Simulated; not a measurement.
C₅H₁₂N, a doped cluster cut from the lattice of diamond (N on a surface site). Charge 0, multiplicity 2. Geometry r2SCAN-D4/def2-SVP.

| atom | x (Å) | y (Å) | z (Å) |
| --- | --- | --- | --- |
| C1 | 0.8416 | -0.8114 | -0.8020 |
| C2 | 0.5066 | 0.8838 | 1.1553 |
| C3 | -1.5507 | -1.3484 | -0.0731 |
| C4 | -0.6537 | -0.9321 | -1.1862 |
| N5 | -0.7541 | 1.5443 | 0.8291 |
| C6 | 1.2687 | 0.4865 | -0.1114 |
| H7 | 1.4501 | -0.9186 | -1.7179 |
| H8 | 1.1122 | -1.6710 | -0.1602 |
| H9 | 1.1776 | 1.5032 | 1.7914 |
| H10 | 0.2780 | -0.0238 | 1.7437 |
| H11 | -2.1286 | -0.6084 | 0.4834 |
| H12 | -1.5438 | -2.3873 | 0.2747 |
| H13 | -0.9917 | 0.0323 | -1.6027 |
| H14 | -0.7198 | -1.6778 | -2.0017 |
| H15 | -0.5613 | 2.4447 | 0.3876 |
| H16 | -1.2712 | 1.7576 | 1.6823 |
| H17 | 1.1987 | 1.3263 | -0.8301 |
| H18 | 2.3412 | 0.4001 | 0.1378 |

Task: Estimate the α-spin orbital energies around the gap (eV) with HF/STO-3G, PBE-D4/def2-SVP, r2SCAN-D4/def2-TZVP, PBE0-D4/def2-TZVP, ωB97X-V/def2-TZVP.

Result: 
| orbital | HF/STO-3G | PBE-D4/def2-SVP | r2SCAN-D4/def2-TZVP | PBE0-D4/def2-TZVP | ωB97X-V/def2-TZVP |
| --- | --- | --- | --- | --- | --- |
| HOMO−9 | -15.04 | -10.32 | -10.87 | -12.09 | -14.74 |
| HOMO−8 | -14.08 | -9.61 | -10.09 | -11.27 | -13.86 |
| HOMO−7 | -13.62 | -9.40 | -9.87 | -11.04 | -13.61 |
| HOMO−6 | -12.88 | -8.82 | -9.25 | -10.42 | -12.95 |
| HOMO−5 | -12.33 | -8.28 | -8.71 | -9.84 | -12.35 |
| HOMO−4 | -11.90 | -7.92 | -8.33 | -9.44 | -11.92 |
| HOMO−3 | -11.34 | -7.51 | -7.90 | -9.00 | -11.47 |
| HOMO−2 | -11.19 | -7.39 | -7.78 | -8.88 | -11.36 |
| HOMO−1 | -8.63 | -5.12 | -5.69 | -6.87 | -9.37 |
| HOMO | -7.99 | -4.04 | -4.63 | -5.54 | -7.78 |
| LUMO | 15.85 | 0.84 | 1.00 | 1.09 | 2.95 |
| LUMO+1 | 16.05 | 1.47 | 1.59 | 1.66 | 3.52 |
| LUMO+2 | 16.64 | 1.75 | 1.89 | 1.95 | 3.79 |
| LUMO+3 | 17.14 | 2.09 | 2.20 | 2.28 | 4.17 |
| LUMO+4 | 17.88 | 2.62 | 2.70 | 2.87 | 4.80 |
| LUMO+5 | 18.21 | 2.79 | 2.85 | 2.94 | 4.85 |
| β HOMO | -8.61 | -5.10 | -5.67 | -6.85 | -9.35 |
| β LUMO | 9.35 | -1.79 | -1.34 | -0.78 | 1.16 |

Time and hardware: 5 timed runs behind this (inputs of 18 atoms) took 0.2 to 9.5 s of wall time each (median 4.4 s), on 4 threads of Intel Xeon 6975P-C. Among them: PBE-D4/def2-SVP single point, 1.5 s; PBE0-D4/def2-TZVP single point, 4.4 s; r2SCAN-D4/def2-TZVP single point, 4.9 s; wB97X-V/def2-TZVP single point, 9.5 s. Launch command: `dft run in.yaml --threads 4 --pin off --events-out ev --progress --plain --max-ram 8704MiB`. Each time covers all that its run computed. The hosts were shared with other jobs. The program was a development build.
